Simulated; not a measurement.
Antifluorite Mg2Ge, treated with r²SCAN+rVV10 (PAW).

Numerical settings: plane-wave cutoff 600 eV, 10×10×10 k mesh, scalar-relativistic PAW data made under PBE.

Computed at the level's own relaxed cell.

Elastic tensor (GPa, Voigt notation, ions relaxed):

```
  125.3    22.2    22.2     0.0     0.0     0.0
   22.2   125.3    22.2     0.0     0.0     0.0
   22.2    22.2   125.3     0.0     0.0     0.0
    0.0     0.0     0.0    49.2     0.0     0.0
    0.0     0.0     0.0     0.0    49.2     0.0
    0.0     0.0     0.0     0.0     0.0    49.2
```

Work out the Voigt, Reuss and Hill averages of the bulk and shear moduli, Young's modulus and Poisson's ratio from the printed constants.

K_V = [C11 + C22 + C33 + 2(C12 + C13 + C23)]/9 = [375.9 + 2 × 66.6]/9 = 56.6 GPa. G_V = [375.9 − 66.6 + 3 × 147.6]/15 = 50.1 GPa. From the compliances S = C⁻¹, K_R = 56.6 and G_R = 50.1 GPa. Hill means: K = 56.6, G = 50.1 GPa. E = 9KG/(3K + G) = 116 GPa, ν = (3K − 2G)/(6K + 2G) = 0.16, K/G = 1.13.
